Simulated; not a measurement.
```yaml
crystal:
  periodic: [false, false, false]
  atoms:
    - {symbol: P, position_ang: [-0.050745, 0.413884, -0.735184]}
    - {symbol: P, position_ang: [0.258439, -0.789331, 0.020669]}
    - {symbol: P, position_ang: [-0.214943, 0.375447, 0.714515]}
basis:
  gaussian: {orbitals: pcseg-2}
total_charge: 2
magnetization: {spin_polarized: true, initial_magnetization: 1}
hamiltonian: {xc: {name: B97M-V}}
scf: {lower_state_search: off}
```

```sh
$ dft run in.yaml --threads 4 --pin off --events-out ev --progress --plain --max-ram 3916MiB
```

Output, abridged:

```
Functional definition: B97M-V
792 factors; their error is unknown
mean field evaluation 1: about -27784.5812 eV, gradient 7.3e1 eV
mean field evaluation 2: about -27776.0292 eV, gradient 8.4e1 eV
mean field evaluation 4: about -27803.5022 eV, gradient 1.5e1 eV
mean field evaluation 8: about -27804.8408 eV, gradient 1.9e-1 eV
mean field evaluation 16: about -27804.8406 eV, gradient 1.7e-2 eV
mean field -27804.79272707 eV, -1021.8072859544 hartree, gradient 2.4e-6 eV, S^2 0.757751; 0 other end points of the search recorded, 0 dependent functions left out
reference -27804.79277656 eV, -1021.8072877731 hartree; 22, 21 occupied and 80, 81 virtual orbitals, 792 factors
Total energy: -27804.79277656 eV, -1021.8072877731 hartree
Checks for a lower state left out: stability, starts, cluster_reference, orbital_swaps, neighbouring_geometries, increment
```

Q: What is wrong with this run?

A: The geometry is squeezed to about two thirds of its size. Self-consistency was reached. The result belongs to that input, not to the species as meant.

Time and hardware: the calculation behind this (3 atoms in its input) took 3.2 s (wall time) on 4 threads of Arm Neoverse V1. The host was shared, and the program was a development build.
